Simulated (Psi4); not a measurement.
**ClH3SSi (SMILES S[SiH2]Cl): PBE0-DH/jun-cc-pV(D+d)Z (DKH3, density fitting, density fitting for correlation)**

What is the energy change on altering one bond length of ClH3SSi at PBE0-DH/jun-cc-pV(D+d)Z (DKH3, density fitting, density fitting for correlation)? 

Program for the calculation: Psi4 1.11.

## Step 1: The molecule

ClH3SSi has 6 atoms, charge 0, and is taken as a singlet. SMILES: `S[SiH2]Cl`. Geometry: relaxed at PBE0-D4/def2-TZVP.

Bond lengths: S1–Si2 2.120 Å, Si2–Cl3 2.054 Å, S1–H4 1.344 Å, Si2–H5 1.479 Å, Si2–H6 1.478 Å. Angles: S1–Si2–Cl3 112.9°, S1–Si2–H5 111.2°, S1–Si2–H6 105.5°, Cl3–Si2–H5 106.5°, Cl3–Si2–H6 108.5°, Si2–S1–H4 94.3°, H5–Si2–H6 112.3°.

## Step 2: A single-point energy at PBE0-DH/jun-cc-pV(D+d)Z (DKH3, density fitting, density fitting for correlation)

File input.dat:

```
memory 1.6 GB

molecule m {
  0 1
  S     -1.236400    -1.164100    -0.152600
  Si     0.414400     0.096000     0.275300
  Cl    -0.126200     2.058900     0.544800
  H     -1.433800    -0.657400    -1.382000
  H      1.399700     0.078700    -0.827100
  H      0.982200    -0.412100     1.541500
  symmetry c1
}

set globals {
  scf_type df
  freeze_core true
  relativistic dkh
  dkh_order 3
}

energy_value, wavefunction = energy("pbe0-dh/jun-cc-pV(D+d)Z", return_wfn=True)
print_variables()
```

Launch:

```bash
$ psi4 -i input.dat -o output.dat -n 1
```

output.dat:

```text
Psi4 1.11 release

Relativistic analytic gradients are not implemented yet, re-routing to finite differences.

   => Loading Basis Set <=

    Name: JUN-CC-PV(D+D)Z
    Role: ORBITAL
    Keyword: BASIS

         ---------------------------------------------------------
                                   SCF
                              RKS Reference
                        1 Threads,   1525 MiB Core
         ---------------------------------------------------------

  ==> Geometry <==

    Molecular point group: c1
    Full point group: C1

    Geometry (in Angstrom), charge = 0, multiplicity = 1:

[... 160 lines left out ...]
   @DF-RKS iter SAD: -1151.64946468352605   -1.15165e+03   0.00000e+00
[... 5 lines left out ...]
   @DF-RKS iter   6: -1151.89781036209592   -9.35794e-07   2.04192e-06 DIIS
[... 39 lines left out ...]
    One-Electron Energy =               -1975.6678232218955600
[... 19 lines left out ...]
 Dipole X            :         -1.3332811            1.6042544            0.2709733
[... 44 lines left out ...]
	 Opposite-Spin Energy      =      -0.3578900204630751 [Eh]
[... 10 lines left out ...]
	 SCS Total Energy          =   -1152.3656524401476418 [Eh]
[... 31 lines left out ...]
  "SCF TOTAL ENERGY"                        =>   -1151.897810391861
[... 5 lines left out ...]
  Array Variable Map:
  ----------------------------------------------------------------------------
  "CURRENT DIPOLE"                          =>       0.270973293905 ... -0.365703947493 1 by 3
  "SCF DIPOLE"                              =>       0.270973293905 ... -0.365703947493 1 by 3
  "SCF TOTAL ENERGIES"                      =>   -1151.649464683526 ... -1151.897810391861 1 by 8

    Psi4 run time: 0:00:04.52
```

Wall time 5.7 s (1 thread of Intel Xeon 6975P-C (Granite Rapids), shared host); peak memory 0.57 GiB.

## Step 3: The distorted shape, same level

File input.in:

```
memory 1.6 GB

molecule molecule1 {
  0 1
  S     -2.391977    -2.046183    -0.452134
  Si     0.414400     0.096000     0.275300
  Cl    -0.126200     2.058900     0.544800
  H     -2.589377    -1.539483    -1.681534
  H      1.399700     0.078700    -0.827100
  H      0.982200    -0.412100     1.541500
  symmetry c1
}

set scf_type df
set freeze_core true
set relativistic dkh
set dkh_order 3

e_tot, wfn = energy('pbe0-dh/jun-cc-pV(D+d)Z', return_wfn=True)
print_variables()
```

Launch:

```bash
$ psi4 input.in input.out -n 1
```

input.out:

```text
Psi4 1.11 release

Relativistic analytic gradients are not implemented yet, re-routing to finite differences.

   => Loading Basis Set <=

    Name: JUN-CC-PV(D+D)Z
    Role: ORBITAL
    Keyword: BASIS

         ---------------------------------------------------------
                                   SCF
                              RKS Reference
                        1 Threads,   1525 MiB Core
         ---------------------------------------------------------

  ==> Geometry <==

    Molecular point group: c1
    Full point group: C1

    Geometry (in Angstrom), charge = 0, multiplicity = 1:

[... 163 lines left out ...]
   @DF-RKS iter   3: -1151.74949547806705   -5.14020e-01   7.87324e-04 DIIS/ADIIS
[... 5 lines left out ...]
   @DF-RKS iter   9: -1151.75594507696155   -6.54829e-08   1.05920e-06 DIIS
[... 39 lines left out ...]
    One-Electron Energy =               -1899.1397283865376266
[... 19 lines left out ...]
 Dipole X            :          0.1939484            1.2473422            1.4412906
[... 44 lines left out ...]
	 Opposite-Spin Energy      =      -0.3941431172499272 [Eh]
[... 10 lines left out ...]
	 SCS Total Energy          =   -1152.2669598994912121 [Eh]
[... 31 lines left out ...]
  "SCF TOTAL ENERGY"                        =>   -1151.755945114293
[... 5 lines left out ...]
  Array Variable Map:
  ----------------------------------------------------------------------------
  "CURRENT DIPOLE"                          =>       1.441290614550 ... -0.003485784995 1 by 3
  "SCF DIPOLE"                              =>       1.441290614550 ... -0.003485784995 1 by 3
  "SCF TOTAL ENERGIES"                      =>   -1151.148442167051 ... -1151.755945114293 1 by 11

    Psi4 run time: 0:00:05.22
```

It took 6.6 s on 1 thread of Intel Xeon 6975P-C (Granite Rapids), shared host; peak memory 0.53 GiB.

## Step 4: Results

At PBE0-DH/jun-cc-pV(D+d)Z (DKH3, density fitting, density fitting for correlation), 15 core orbitals frozen:

```
                                                          quantity           value
                                         first shape: total energy  -1151.95694 Eh
                    first shape: HOMO energy (SCF part's orbitals)        -9.08 eV
                    first shape: LUMO energy (SCF part's orbitals)         0.31 eV
                  first shape: HOMO–LUMO gap (SCF part's orbitals)         9.39 eV
                                     distorted shape: total energy  -1151.81948 Eh
                distorted shape: HOMO energy (SCF part's orbitals)        -7.74 eV
                distorted shape: LUMO energy (SCF part's orbitals)        -3.66 eV
              distorted shape: HOMO–LUMO gap (SCF part's orbitals)         4.08 eV
energy change with the S1–Si2 bond stretched from 2.120 to 3.605 Å        3.740 eV
```

What this shows: One bond (distorted shape) is far stretched, which a spin-restricted single reference describes badly; perturbation theory on it can break down and give far too much correlation. With the S1–Si2 bond stretched from 2.120 to 3.605 Å the energy rises by 3.74 eV (361 kJ/mol). The first shape isn't relaxed at this level, so the change isn't measured from a minimum. A restricted reference can't describe the breaking bond well at this length.
